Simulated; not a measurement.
**C3H5FS: single point in a Gaussian basis in Python**

The task is a single point in a Gaussian basis, for C3H5FS. SMILES: CS/C=C/F.

Program: the Python package of the program. Level of theory: PBE/def2-SVP. These are calculated values, not measurements.

## 1. Starting point

Bond lengths: C1–S2 1.819 Å, S2–C3 1.795 Å, C3–C4 1.333 Å, C4–F5 1.358 Å, C1–H6 1.110 Å, C1–H7 1.110 Å, C1–H8 1.109 Å, C3–H9 1.085 Å, C4–H10 1.085 Å. Angles: C1–S2–C3 93.7°, S2–C1–H6 110.1°, S2–C1–H7 110.1°, S2–C1–H8 109.1°, H6–C1–H7 109.7°, H6–C1–H8 108.9°, H7–C1–H8 108.9°, S2–C3–C4 120.7°, S2–C3–H9 119.3°, C4–C3–H9 120.1°, C3–C4–F5 120.1°, C3–C4–H10 120.5°, F5–C4–H10 119.3°.

The script holds or builds the structure itself.

## 2. The code

run_energy.py

```python
"""Single point of C3H5FS in a Gaussian basis."""

from dataclasses import dataclass
import json
import logging
import sys

import dft as az

logging.basicConfig(stream=sys.stdout, format="%(levelname)s %(message)s")
log = logging.getLogger("calc")
log.setLevel(logging.INFO)


@dataclass(frozen=True)
class Settings:
    basis_set: str = "def2-SVP"
    xc: str = "pbe"


settings = Settings()

mol = (
    az.Crystal.molecule()
    .atom("C", [-1.6467, 0.0907, 0.2569])
    .atom("S", [-0.6603, -1.2043, -0.5552])
    .atom("C", [0.8934, -0.6029, 0.1139])
    .atom("C", [1.6348, 0.2698, -0.5685])
    .atom("F", [2.8108, 0.7137, -0.0539])
    .atom("H", [-1.3299, 1.0924, -0.1019])
    .atom("H", [-1.5219, 0.03, 1.3584])
    .atom("H", [-2.7171, -0.0586, 0.0071])
    .atom("H", [1.2303, -0.9649, 1.08])
    .atom("H", [1.3066, 0.6341, -1.5368])
)

calc = mol.calculation()
calc = calc.basis(gaussian=settings.basis_set).functional(settings.xc)
res = calc.run(threads=1, pin="off")
rep = res.report

log.info("reference energy %16.6f eV" % rep["reference_energy_ev"])
log.info("total energy     %16.6f eV" % rep["free_energy_ev"])
print("occupied (up, down):", rep["n_occupied"], " virtual:", rep["n_virtual"], " frozen:", rep["n_frozen"])
with open("c3h5fs.json", "w") as handle:
    json.dump({k: rep[k] for k in ("free_energy_ev", "reference_energy_ev", "n_occupied", "n_virtual")}, handle, indent=1)
```

## 3. What the engine is handed

The package turns the script's settings into the engine's input:

```yaml
crystal:
  periodic: [false, false, false]
  atoms:
    - { symbol: C, position_ang: [-1.6467, 0.0907, 0.2569] }
    - { symbol: S, position_ang: [-0.6603, -1.2043, -0.5552] }
    - { symbol: C, position_ang: [0.8934, -0.6029, 0.1139] }
    - { symbol: C, position_ang: [1.6348, 0.2698, -0.5685] }
    - { symbol: F, position_ang: [2.8108, 0.7137, -0.0539] }
    - { symbol: H, position_ang: [-1.3299, 1.0924, -0.1019] }
    - { symbol: H, position_ang: [-1.5219, 0.03, 1.3584] }
    - { symbol: H, position_ang: [-2.7171, -0.0586, 0.0071] }
    - { symbol: H, position_ang: [1.2303, -0.9649, 1.08] }
    - { symbol: H, position_ang: [1.3066, 0.6341, -1.5368] }
basis:
  gaussian:
    orbitals: def2-SVP
hamiltonian:
  xc: pbe
```

## 4. The run

The run is started by

```sh
python run_energy.py
```

What it wrote:

```text
INFO reference energy    -16724.310966 eV
INFO total energy        -16724.310966 eV
occupied (up, down): [24, 24]  virtual: [75, 75]  frozen: 0
```

Run time: 1.5 s. Hardware: 1 thread of Intel Xeon Gold 6455B (Sapphire Rapids), shared host; peak memory 0.19 GiB.

File c3h5fs.json afterwards:

```json
{
 "free_energy_ev": -16724.310966233843,
 "reference_energy_ev": -16724.310966233843,
 "n_occupied": [
  24,
  24
 ],
 "n_virtual": [
  75,
  75
 ]
}
```

Lines on the test bed's own set-up are left out of the output.

## 5. Size and end state of the run

The report of the run holds:

```csv
item,value
SCF cycles in all,18
orbitals,99
total energy (eV),-16724.31097
```

## 6. Outcome

```
    quantity           value
total energy  -16724.3110 eV
```

The run converged in 18 cycles with 99 orbitals. The geometry is a force-field or estimated start, not a minimum of this method, and the basis set is short of its limit.
